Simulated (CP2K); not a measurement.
**CH5Si (SMILES C[SiH2]): GFN1-xTB**

Aim: the vertical ionisation energy of CH5Si at GFN1-xTB, from 2 runs. 

Program for the calculation: CP2K 2026.2.

2 further runs of the same task are left out: 2 set aside as unsound or not needed. Runs told in other sessions of the task aren't counted.

### 1 Starting point

The species is CH5Si (7 atoms), meant as a doublet with charge 0. SMILES: `C[SiH2]`. Geometry: relaxed at PBE0-D4/def2-TZVP.

Bond lengths: C1–Si2 1.875 Å, C1–H3 1.094 Å, C1–H4 1.092 Å, C1–H5 1.092 Å, Si2–H6 1.491 Å, Si2–H7 1.490 Å. Angles: C1–Si2–H6 111.8°, C1–Si2–H7 111.8°, Si2–C1–H3 110.5°, Si2–C1–H4 110.8°, Si2–C1–H5 110.8°, H6–Si2–H7 109.5°, H3–C1–H4 108.1°, H3–C1–H5 108.2°, H4–C1–H5 108.3°.

### 2 A single-point energy at GFN1-xTB

File calc.inp:

```
&GLOBAL
    PROJECT calc
    RUN_TYPE ENERGY
    PRINT_LEVEL MEDIUM
&END GLOBAL

&FORCE_EVAL
    METHOD Quickstep
    &DFT
        MULTIPLICITY 2
        UKS T
        ! Quickstep
        &QS
            METHOD XTB
            EPS_DEFAULT 1.0E-10
            &XTB
                GFN_TYPE 1
                CHECK_ATOMIC_CHARGES F
            &END XTB
        &END QS
        &POISSON
            PERIODIC NONE
            POISSON_SOLVER ANALYTIC
        &END POISSON
        ! self-consistent field
        &SCF
            SCF_GUESS ATOMIC
            EPS_SCF 1.0E-07
            MAX_SCF 40
            &OT
                MINIMIZER DIIS
                PRECONDITIONER FULL_SINGLE_INVERSE
            &END OT
            &OUTER_SCF
                EPS_SCF 1.0E-07
                MAX_SCF 8
            &END OUTER_SCF
        &END SCF
        &PRINT
            &MOMENTS
                PERIODIC F
                REFERENCE COM
                MAX_MOMENT 1
            &END MOMENTS
            &MO_CUBES
                NLUMO 1
                NHOMO -1
                WRITE_CUBE F
            &END MO_CUBES
            &HIRSHFELD OFF
            &END HIRSHFELD
        &END PRINT
    &END DFT
    ! atoms, cell and kinds
    &SUBSYS
        &CELL
            ABC 12.5 13.2 11.6
            PERIODIC NONE
        &END CELL
        &COORD
            C     -0.122600    -0.803200     0.095200
            Si     0.176200     1.034800     0.314000
            H     -0.204800    -1.054900    -0.966600
            H      0.699200    -1.383300     0.519500
            H     -1.047100    -1.107700     0.589500
            H     -0.951500     1.846400    -0.225700
            H      1.450600     1.468000    -0.326000
        &END COORD
        &TOPOLOGY
            &CENTER_COORDINATES
            &END CENTER_COORDINATES
        &END TOPOLOGY
    &END SUBSYS
&END FORCE_EVAL
```

Command:

```
$ OMP_NUM_THREADS=1 cp2k.psmp -i calc.inp -o calc.out
```

The log of the run:

```text
CP2K| version string:                                       CP2K version 2026.2
[...]
 GLOBAL| Method name                                                        CP2K
[...]
 GLOBAL| Run type                                                         ENERGY
[...]
                             - Atoms:                                          7
[...]
                             - Spherical basis functions:                     23
[...]
 Number of electrons:                                                          7
[...]
     1 OT DIIS     0.80E-01    0.0     0.01133906        -6.5662029314 -6.57E+00
[...]
    16 OT DIIS     0.80E-01    0.0     0.00000006        -6.5697947311 -5.60E-12
  *** SCF run converged in    16 steps ***
[...]
 TB_DIPOLE| Moment [Debye]         -0.08930340      -0.64772137       0.30230703
 TB_DIPOLE| Derivative [a.u.]       0.00000000       0.00000000       0.00000000
[...]
 ENERGY| Total FORCE_EVAL ( QS ) energy [hartree]             -6.569794731069361
[...]
```

Wall time 1.1 s (1 thread of Intel Xeon 6975P-C (Granite Rapids), shared host); peak memory 0.21 GiB.

### 3 The singlet cation, same level

File gas.inp:

```
&GLOBAL
 PROJECT_NAME gas
 RUN_TYPE ENERGY
 PRINT_LEVEL MEDIUM
&END GLOBAL

&FORCE_EVAL
 METHOD Quickstep
 &DFT
  CHARGE 1
  MULTIPLICITY 1
  &QS
   METHOD XTB
   EPS_DEFAULT 1.0E-10
   &XTB
    GFN_TYPE 1
    CHECK_ATOMIC_CHARGES F
   &END XTB
  &END QS
  &POISSON
   PERIODIC NONE
   POISSON_SOLVER ANALYTIC
  &END POISSON
  &SCF
   SCF_GUESS ATOMIC
   EPS_SCF 1.0E-07
   MAX_SCF 40
   &OT ON
    MINIMIZER DIIS
    PRECONDITIONER FULL_SINGLE_INVERSE
   &END OT
   &OUTER_SCF
    EPS_SCF 1.0E-07
    MAX_SCF 8
   &END OUTER_SCF
  &END SCF
  &PRINT
   &MOMENTS
    PERIODIC F
    REFERENCE COM
    MAX_MOMENT 1
   &END MOMENTS
   &MO_CUBES
    NLUMO 1
    NHOMO -1
    WRITE_CUBE F
   &END MO_CUBES
   &HIRSHFELD OFF
   &END HIRSHFELD
  &END PRINT
 &END DFT
 &SUBSYS
  &CELL
   ABC [angstrom] 12.5 13.2 11.6
   PERIODIC NONE
  &END CELL
  &COORD
   C     -0.122600    -0.803200     0.095200
   Si     0.176200     1.034800     0.314000
   H     -0.204800    -1.054900    -0.966600
   H      0.699200    -1.383300     0.519500
   H     -1.047100    -1.107700     0.589500
   H     -0.951500     1.846400    -0.225700
   H      1.450600     1.468000    -0.326000
  &END COORD
  &TOPOLOGY
   &CENTER_COORDINATES
   &END CENTER_COORDINATES
  &END TOPOLOGY
 &END SUBSYS
&END FORCE_EVAL
```

Command:

```
$ OMP_NUM_THREADS=1 cp2k.psmp gas.inp > gas.out
```

The log of the run:

```text
CP2K| version string:                                       CP2K version 2026.2
[...]
 GLOBAL| Method name                                                        CP2K
[...]
 GLOBAL| Run type                                                         ENERGY
[...]
                             - Atoms:                                          7
[...]
                             - Spherical basis functions:                     23
[...]
 Number of electrons:                                                         12
[...]
     1 OT DIIS     0.80E-01    0.0     0.15171808        -6.0734449102 -6.07E+00
[...]
    15 OT DIIS     0.80E-01    0.0     0.00000008        -6.1393151301 -8.33E-13
  *** SCF run converged in    15 steps ***
[...]
 TB_DIPOLE| Moment [Debye]          0.06174781       0.43950831      -0.18499952
 TB_DIPOLE| Derivative [a.u.]       0.00000000       0.00000000       0.00000000
[...]
 ENERGY| Total FORCE_EVAL ( QS ) energy [hartree]             -6.139315130066740
[...]
```

It took 0.9 s on 1 thread of Intel Xeon 6975P-C (Granite Rapids), shared host; peak memory 0.21 GiB.

### 4 Results

Level: GFN1-xTB.

| quantity | value |
| --- | --- |
| doublet CH5Si: total energy | -6.56979 Eh |
| doublet CH5Si: dipole moment (from atomic charges alone) | 0.72 D |
| doublet CH5Si: HOMO energy (highest over α and β) | -8.64 eV |
| doublet CH5Si: dispersion energy | -3.94 kJ/mol |
| singlet cation: total energy | -6.13932 Eh |
| singlet cation: HOMO energy | -18.31 eV |
| singlet cation: dispersion energy | -3.94 kJ/mol |
| vertical ionisation energy (to the singlet cation) | 11.714 eV |

What this shows: The vertical ionisation energy comes to 11.71 eV (1130 kJ/mol). Only the singlet of the ionised species was computed; a triplet could lie lower. No empirical shift is applied, and without it xTB methods put this difference several eV too high. The dipole (doublet CH5Si) comes from point charges on the atoms alone, without atomic dipoles, so it is partial.
